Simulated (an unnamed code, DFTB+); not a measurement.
## Loss of H2: C5H12 → C5H10 + H2

Species: C5H12 (isopentane) `CCC(C)C`, singlet; C5H10 `C=CC(C)C`, singlet; H2 (hydrogen), singlet. 

Shapes, held fixed at every level: PBE0-D4/def2-TZVP. Flexible molecules stand in one conformer, not always the lowest. Programs: unnamed code, DFTB+ 25.1. Electronic energies: no zero-point or thermal term.

```
               level                    kind  ΔE (kJ/mol)  less CCSD(T)/CBS estimate
            DFTB2-D4          semi-empirical       +306.2                     +150.5
       HF/def2-TZVPP            Hartree–Fock       +151.8                       -3.9
   PBE-D4/def2-TZVPP                     GGA       +157.7                       +2.0
 B3LYP-D4/def2-TZVPP           global hybrid       +149.3                       -6.4
  wB97M-V/def2-TZVPP  range-separated hybrid       +160.2                       +4.5
      MP2/def2-TZVPP     perturbation theory       +160.3                       +4.6
  CCSD(T)/def2-TZVPP   coupled cluster or CI       +156.0                       +0.3
     CCSD/def2-TZVPP   coupled cluster or CI       +159.9                       +4.2
CCSD(T)/CBS estimate   coupled cluster or CI       +155.7                        0.0
```

The highest level, CCSD(T)/CBS estimate, gives ΔE = +155.7 kJ/mol; the levels span +149.3 to +306.2. DFTB2-D4 strays far from the other rows. The column of differences is taken from that level and isn't an error. No measured value is set beside it here. The CBS estimate extrapolates MP2 from def2-TZVPP and def2-QZVPP and adds CCSD(T) − MP2 in the triple-zeta set or, for some species, extrapolates the CCSD(T) correlation energy itself, cores frozen; for H2 it overshoots the exact energy by about 1 mEh.

Run times: CCSD(T)/def2-TZVPP single point in the unnamed code (3 runs, 2 to 17 atoms), 0.1 s to 17 min each on 2 to 4 threads, plus one NVIDIA H100 GPU for one of the runs. Some hosts and some GPUs were shared, and the unnamed code was a development build.
